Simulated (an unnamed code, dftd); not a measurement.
System: C₂H₄NO, charge 0, doublet. C2H4NO (SMILES CC([NH])=O, doublet).
B3LYP-D3(BJ)/def2-TZVP minimum from the unnamed code:
```xyz
8

O      0.4806     1.2318     0.0712
C      0.0856     0.0703    -0.0239
N      1.0063    -0.9284     0.1131
C     -1.3604    -0.3142    -0.1021
H     -1.9628     0.5531    -0.3620
H     -1.5017    -1.1086    -0.8366
H     -1.6814    -0.7025     0.8666
H      1.9064    -0.6339    -0.2739
```
Charge 0, spin multiplicity 2.

Property: enthalpy of formation at 298 K (by atomisation, with harmonic B3LYP-D3(BJ) thermal terms and the atoms' measured values of the G2/97 table; no spin-orbit terms), in kJ/mol. Open shells are spin-unrestricted; no spin-orbit coupling. Cores are frozen in correlated methods. Rows without X2C or -DK are non-relativistic. CBS(X,Y): correlation extrapolated as X^-3, Hartree-Fock from the larger set. A bracket is a step between two methods taken in the basis named. Functionals run without relativity, which enters their misses. Double hybrids freeze cores in their MP2 part. '+ core + X2C': CCSD(T) terms for core correlation (cc-pwCVTZ) and scalar relativity (cc-pVTZ-DK). For partners of very few electrons the exact lower level stands in for a higher one. The UHF reference of C2H4NO (CC([NH])=O, doublet) is spin-contaminated (<S^2> up to 0.14 over the pure value in the sets run).

```csv
level,program,enthalpy of formation at 298 K (kJ/mol),difference against the last row
HF/cc-pVQZ,unnamed code,983.7,973.8
r2SCAN/def2-TZVPD,unnamed code,-13.6,-23.5
B3LYP-D3(BJ)/def2-TZVPD,unnamed code + dftd3,-14.0,-23.9
PBE0-D3(BJ)/def2-TZVPD,unnamed code + dftd3,-21.8,-31.7
r2SCANh-D4/def2-TZVPD,unnamed code + dftd4,18.7,8.8
r2SCANh/def2-TZVPD,unnamed code,21.4,11.5
wB97M-V/def2-TZVPD,unnamed code,1.3,-8.6
B2PLYP-D3(BJ)/def2-TZVPD,unnamed code + dftd3,33.3,23.4
B2GP-PLYP-D3(BJ)/def2-TZVPD,unnamed code + dftd3,57.3,47.4
MP2/cc-pVQZ,unnamed code,28.8,18.9
CCSD(T)/cc-pVDZ,unnamed code,289.9,280.0
CCSDT(Q)/cc-pVDZ,unnamed code,282.4,272.5
"CCSD(T)/CBS(cc-pVTZ,cc-pVQZ) + [CCSDT(Q) - CCSD(T)]/cc-pVDZ + core + X2C",unnamed code,9.9,0.0
```
